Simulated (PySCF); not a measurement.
An unknown gives this computed stick spectrum. Theory: TDDFT CAM-B3LYP/def2-SVPD, vertical, gas phase, core orbitals frozen in the response in PySCF. Geometries: GFN2-xTB, one conformer each.

```json
{"state": "S1", "E (eV)": "6.39", "f": "0.220"}
{"state": "S2", "E (eV)": "6.61", "f": "0.0030"}
{"state": "S3", "E (eV)": "6.75", "f": "0.020"}
{"state": "S4", "E (eV)": "7.42", "f": "0.0065"}
{"state": "S5", "E (eV)": "7.47", "f": "0.038"}
{"state": "S6", "E (eV)": "7.95", "f": "0.0010"}
{"state": "S7", "E (eV)": "8.01", "f": "0.0042"}
{"state": "S8", "E (eV)": "8.25", "f": "0.045"}
```

Triplets computed (Tamm–Dancoff): 4.18, 5.69, 6.06 eV.

Orbital energies (eV): HOMO-3 -12.75, HOMO-2 -10.69, HOMO-1 -9.72, HOMO -8.30, LUMO 1.13, LUMO+1 1.40, LUMO+2 1.91.

Task: Which candidate is it? All have the formula C4H5NO.
A. `C#CC(=O)NC`
B. `CC(=O)CC#N`
C. `Cc1ncco1`
D. `C[C@@]1(C#N)CO1`

Result: C. Its S1 lies at 6.39 eV; the nearest of the others has S1 at 7.36 eV. S1 is HOMO→LUMO (96%). Löwdin shares by element: HOMO carbon 70% or more, nitrogen 11% (atoms not listed hold the other 19%); LUMO carbon 53% or more, oxygen 18% (atoms not listed hold the other 30%). At the same level the other candidates give, for their lowest levels:
- `C#CC(=O)NC`: 5.12 eV (f 0.000); 6.01 eV (f 0.000); 6.26 eV (f 0.132); 6.46 eV (f 0.088); 6.89 eV (f 0.001); T1 4.67 eV; HOMO -9.10, LUMO 0.18 eV
- `CC(=O)CC#N`: 4.52 eV (f 0.000); 7.32 eV (f 0.012); 7.57 eV (f 0.003); 7.78 eV (f 0.014); 7.97 eV (f 0.032); T1 3.94 eV; HOMO -9.55, LUMO -0.10 eV
- `C[C@@]1(C#N)CO1`: 7.36 eV (f 0.015); 7.63 eV (f 0.006); 7.87 eV (f 0.009); 8.02 eV (f 0.029); 8.31 eV (f 0.002); T1 6.17 eV; HOMO -10.34, LUMO 1.06 eV

Cost: 4 timed runs behind this (TDDFT CAM-B3LYP/def2-SVPD; inputs of 11 atoms) took 18 to 23 s of wall time each, on one thread of Intel Xeon Platinum 8375C (where recorded). Some hosts were shared with other jobs.
